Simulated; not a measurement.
```yaml
crystal:
  periodic: [false, false, false]
  atoms:
    - {symbol: C, position_ang: [-1.121415, 0.444404, 1.173961]}
    - {symbol: C, position_ang: [-0.203028, 0.095512, 0.301021]}
    - {symbol: C, position_ang: [0.661124, -0.945531, -0.269310]}
    - {symbol: C, position_ang: [0.595856, 0.443825, -0.860057]}
    - {symbol: F, position_ang: [-0.016648, 0.604549, -2.069709]}
    - {symbol: H, position_ang: [-1.562978, 1.434893, 1.155135]}
    - {symbol: H, position_ang: [-1.472291, -0.247302, 1.932505]}
    - {symbol: H, position_ang: [0.169982, -1.734584, -0.831795]}
    - {symbol: H, position_ang: [1.575581, -1.245392, 0.233935]}
    - {symbol: H, position_ang: [1.456917, 1.098326, -0.762887]}
basis:
  gaussian: {orbitals: def2-SVP, point_charges: [{charge: 1.00, position_ang: [5.030, 0.510, 0.263]}]}
hamiltonian: {xc: {name: wB97X}}
scf: {lower_state_search: full}
kpoints: {mp_grid: {grid: [2, 2, 2]}}
```

```sh
$ dft run in.yaml --threads 2 --pin off --events-out ev --progress --plain --max-ram 4352MiB
```

(1) How does the program answer? (An estimate is asked.)

Results:

(1) The program gave: The input was rejected before any iteration.
```
Error: invalid value for `basis.gaussian`: such a run doesn't read kpoints; remove what it names
```
